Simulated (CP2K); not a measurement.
**PM6 run of CH2FO (SMILES [O]CF)**

What is the vertical electron affinity of CH2FO at PM6? 

The calculation is run with CP2K 2026.2.

4 further runs of the same task are left out: 1 that didn't finish, 3 set aside as unsound or not needed.

## Step 1: The structure to begin with

The species is CH2FO (5 atoms), meant as a doublet with charge 0. As SMILES, `[O]CF`. The coordinates come from a PBE0-D4/def2-TZVP relaxation.

Bond lengths: O1–C2 1.303 Å, C2–F3 1.376 Å, C2–H4 1.109 Å, C2–H5 1.109 Å. Angles: O1–C2–F3 115.4°, O1–C2–H4 109.4°, O1–C2–H5 109.4°, F3–C2–H4 107.5°, F3–C2–H5 107.5°, H4–C2–H5 107.3°.

## Step 2: Energy and gradient at PM6

job.inp

```
&GLOBAL
 PROJECT job
 RUN_TYPE ENERGY_FORCE
 PRINT_LEVEL MEDIUM
&END GLOBAL

&FORCE_EVAL
 METHOD QS
 &DFT
  MULTIPLICITY 2
  UKS T
  &QS
   METHOD PM6
   EPS_DEFAULT 1.0E-10
   &SE
    &COULOMB
     CUTOFF [angstrom] 50
     RC_RANGE [angstrom] 0
    &END COULOMB
    &EXCHANGE
     CUTOFF [angstrom] 50
     RC_RANGE [angstrom] 0
    &END EXCHANGE
   &END SE
  &END QS
  &POISSON
   PERIODIC NONE
   POISSON_SOLVER ANALYTIC
  &END POISSON
  &SCF
   SCF_GUESS ATOMIC
   EPS_SCF 1.0E-06
   MAX_SCF 150
   ADDED_MOS 8
   &DIAGONALIZATION
    ALGORITHM STANDARD
   &END DIAGONALIZATION
   &MIXING
    METHOD DIRECT_P_MIXING
    ALPHA 0.4
   &END MIXING
  &END SCF
  &PRINT
   &MOMENTS
    PERIODIC F
    REFERENCE COM
    MAX_MOMENT 1
   &END MOMENTS
   &MO ON
    ENERGIES T
    OCCUPATION_NUMBERS T
    NDIGITS 6
    &EACH
     QS_SCF 0
    &END EACH
    ADD_LAST NUMERIC
   &END MO
   &HIRSHFELD OFF
   &END HIRSHFELD
  &END PRINT
 &END DFT
 &SUBSYS
  &CELL
   ABC 18.2 17.8 17.5
   PERIODIC NONE
  &END CELL
  &COORD
   O     -1.122700     0.202700     0.610000
   C     -0.009600    -0.012300    -0.033000
   F      1.105500    -0.174700     0.757200
   H     -0.112900    -0.924800    -0.655200
   H      0.189500     0.835500    -0.720300
  &END COORD
  &TOPOLOGY
   &CENTER_COORDINATES
   &END CENTER_COORDINATES
  &END TOPOLOGY
 &END SUBSYS
 &PRINT
  &FORCES ON
  &END FORCES
 &END PRINT
&END FORCE_EVAL
```

The run is started by

```console
$ OMP_NUM_THREADS=1 cp2k.psmp -i job.inp -o job.out
```

What it wrote:

```text
CP2K| version string:                                       CP2K version 2026.2
[...]
 GLOBAL| Method name                                                        CP2K
[...]
 GLOBAL| Run type                                                   ENERGY_FORCE
[...]
 *** WARNING in qs_environment.F:2191 :: More ADDED_MOs requested for beta ***
 *** spin than available.                                                  ***
 *** WARNING in qs_environment.F:2210 :: More added MOs requested than     ***
 *** available. The full set of unoccupied MOs will be used. Use           ***
 *** 'ADDED_MOS -1' to always use all available MOs and to get rid of this ***
[...]
                             - Atoms:                                          5
[...]
                             - Spherical basis functions:                     14
[...]
 Number of electrons:                                                         10
[...]
     1 P_Mix/Diag. 0.40E+00    0.0     0.35419209       -30.0248255228 -3.00E+01
[...]
    23 DIIS/Diag.  0.22E-06    0.0     0.00000033       -33.4609386345 -2.70E-12
  *** SCF run converged in    23 steps ***
  Core-core repulsion energy [eV]:                            932.64870467284481
  Core Hamiltonian energy [eV]:                             -1514.85101650564684
  Two-electron integral energy [eV]:                         -656.63226710442791
  Electronic energy [eV]:                                   -1843.16715005786068
  Total energy [eV]:                                         -910.51844538501621
  Atomic reference energy [eV]:                               908.31137229042986
  Heat of formation [kcal/mol]:                               -50.89631869871148
[...]
 SE_DIPOLE| Moment [Debye]         -0.02425636       0.09628326       2.49956915
 SE_DIPOLE| Derivative [a.u.]       0.00000000       0.00000000       0.00000000
 ENERGY| Total FORCE_EVAL ( QS ) energy [hartree]            -33.460938634535594
 FORCES| Atomic forces [hartree/bohr]
 FORCES|   Atom     x               y               z               |f|
 FORCES|      1 -8.11011816E-03  2.16144676E-03  2.06794694E-02   2.23178477E-02
 FORCES|      2  1.29945999E-02 -2.88415172E-03 -1.87334977E-02   2.29809028E-02
 FORCES|      3 -9.41573769E-03  1.88139363E-03  7.01192468E-03   1.18896108E-02
 FORCES|      4  8.35097689E-04 -8.91434222E-03 -4.19225993E-03   9.88624948E-03
 FORCES|      5  3.69615827E-03  7.75565355E-03 -4.76563646E-03   9.82461393E-03
 FORCES| Sum    -1.01307851E-15  0.00000000E+00 -5.55111512E-17
 FORCES| Total atomic force                                       1.01459822E-15
[...]
```

It took 0.22 s on 1 thread of Arm Neoverse V2, shared host.

## Step 3: The singlet anion at the same level

gas.inp

```
&GLOBAL
    PROJECT_NAME gas
    RUN_TYPE ENERGY_FORCE
    PRINT_LEVEL MEDIUM
&END GLOBAL

&FORCE_EVAL
    METHOD QUICKSTEP
    &DFT
        CHARGE -1
        MULTIPLICITY 1
        &QS
            METHOD PM6
            EPS_DEFAULT 1.0E-10
            &SE
                &COULOMB
                    CUTOFF [angstrom] 50
                    RC_RANGE [angstrom] 0
                &END COULOMB
                &EXCHANGE
                    CUTOFF [angstrom] 50
                    RC_RANGE [angstrom] 0
                &END EXCHANGE
            &END SE
        &END QS
        &POISSON
            PERIODIC NONE
            POISSON_SOLVER ANALYTIC
        &END POISSON
        &SCF
            SCF_GUESS ATOMIC
            EPS_SCF 1.0E-06
            MAX_SCF 50
            &OT ON
                MINIMIZER DIIS
                PRECONDITIONER FULL_ALL
            &END OT
            &OUTER_SCF
                EPS_SCF 1.0E-06
                MAX_SCF 8
            &END OUTER_SCF
        &END SCF
        ! extra output
        &PRINT
            &MOMENTS
                PERIODIC F
                REFERENCE COM
                MAX_MOMENT 1
            &END MOMENTS
            &MO_CUBES
                NLUMO 5
                NHOMO -1
                WRITE_CUBE F
            &END MO_CUBES
            &HIRSHFELD OFF
            &END HIRSHFELD
        &END PRINT
    &END DFT
    &SUBSYS
        &CELL
            ABC [angstrom] 18.2 17.8 17.5
            PERIODIC NONE
        &END CELL
        &COORD
            O     -1.122700     0.202700     0.610000
            C     -0.009600    -0.012300    -0.033000
            F      1.105500    -0.174700     0.757200
            H     -0.112900    -0.924800    -0.655200
            H      0.189500     0.835500    -0.720300
        &END COORD
        &TOPOLOGY
            &CENTER_COORDINATES
            &END CENTER_COORDINATES
        &END TOPOLOGY
    &END SUBSYS
    ! extra output
    &PRINT
        &FORCES ON
        &END FORCES
    &END PRINT
&END FORCE_EVAL
```

The run is started by

```console
$ OMP_NUM_THREADS=1 cp2k.psmp -i gas.inp > gas.out 2>&1
```

What it wrote:

```text
CP2K| version string:                                       CP2K version 2026.2
[...]
 GLOBAL| Method name                                                        CP2K
[...]
 GLOBAL| Run type                                                   ENERGY_FORCE
[...]
                             - Atoms:                                          5
[...]
                             - Spherical basis functions:                     14
[...]
 Number of electrons:                                                         20
[...]
     1 OT DIIS     0.15E+00    0.0     0.31702954       -31.3391789913 -3.13E+01
[...]
    30 OT DIIS     0.15E+00    0.0     0.00000071       -33.5505813974 -3.47E-11
  *** SCF run converged in    30 steps ***
  Core-core repulsion energy [eV]:                            932.64870467284481
  Core Hamiltonian energy [eV]:                             -1575.47767593272556
  Two-electron integral energy [eV]:                         -540.25755551084205
  Electronic energy [eV]:                                   -1845.60645368814676
  Total energy [eV]:                                         -912.95774901530172
  Atomic reference energy [eV]:                               908.31137229042986
  Heat of formation [kcal/mol]:                              -107.14800119824686
[...]
 SE_DIPOLE| Moment [Debye]         -3.34011464       0.64729048       1.98449647
 SE_DIPOLE| Derivative [a.u.]       0.00000000       0.00000000       0.00000000
 *** WARNING in qs_scf_post_se.F:140 :: Printing of MO cube files not ***
 *** implemented for Semi-Empirical method.                           ***
 ENERGY| Total FORCE_EVAL ( QS ) energy [hartree]            -33.550581397407910
 FORCES| Atomic forces [hartree/bohr]
 FORCES|   Atom     x               y               z               |f|
 FORCES|      1  1.01574008E-02 -1.12968039E-03  1.66405109E-02   1.95283274E-02
 FORCES|      2 -5.11721947E-02  7.56891760E-03 -3.43302882E-02   6.20842228E-02
 FORCES|      3  1.60440601E-02 -2.04177270E-03  1.92360849E-02   2.51318058E-02
 FORCES|      4  1.12623530E-02 -9.32070651E-03 -5.30107169E-04   1.46286424E-02
 FORCES|      5  1.37083808E-02  4.92324200E-03 -1.01620033E-03   1.46010506E-02
 FORCES| Sum     3.05311332E-16 -5.55111512E-17  2.22044605E-16
 FORCES| Total atomic force                                       3.81576079E-16
[...]
```

Wall time 0.34 s (1 thread of Arm Neoverse V2, shared host).

## Step 4: What came out

At PM6:

```
                                                quantity            value
                             doublet CH2FO: total energy     -33.46094 Eh
                            doublet CH2FO: dipole moment           2.50 D
       doublet CH2FO: HOMO energy (highest over α and β)        -10.76 eV
        doublet CH2FO: LUMO energy (lowest over α and β)         -1.99 eV
doublet CH2FO: heat of formation at this unrelaxed shape   -50.9 kcal/mol
                 doublet CH2FO: largest force on an atom       1.182 eV/Å
                             singlet anion: total energy     -33.55058 Eh
singlet anion: heat of formation at this unrelaxed shape  -107.1 kcal/mol
                 singlet anion: largest force on an atom       3.192 eV/Å
       vertical electron affinity (to the singlet anion)         2.439 eV
```

At fixed nuclei the extra electron is bound by 2.44 eV (235 kJ/mol). The largest force (doublet CH2FO) is 1.18 eV/Å: the shape isn't a stationary point for this species at this level. A minimal valence basis can't be trusted even for the sign of an electron affinity.
